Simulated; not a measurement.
## How the band gap of InPS₄ (I-4, No. 82) moves with the method

No measured value is used here.

```csv
level (code),value (eV)
LDA,2.23
PBE,2.45
PBEsol+SOC,___
r²SCAN,2.89
r²SCANh,3.54
```

Task: What belongs in the gaps?

Result: 
- PBEsol+SOC, value (eV): 2.35 (indirect)

Computed values are for a static lattice. Spin–orbit coupling is included only where a level's name says +SOC; with heavier elements it mostly lowers gaps and can invert bands.  Values are at the measured cell. Cutoffs and k meshes differ between the levels. The program's density-functional and Hartree–Fock values are scalar-relativistic unless marked +SOC, with PAW data made under PBE.
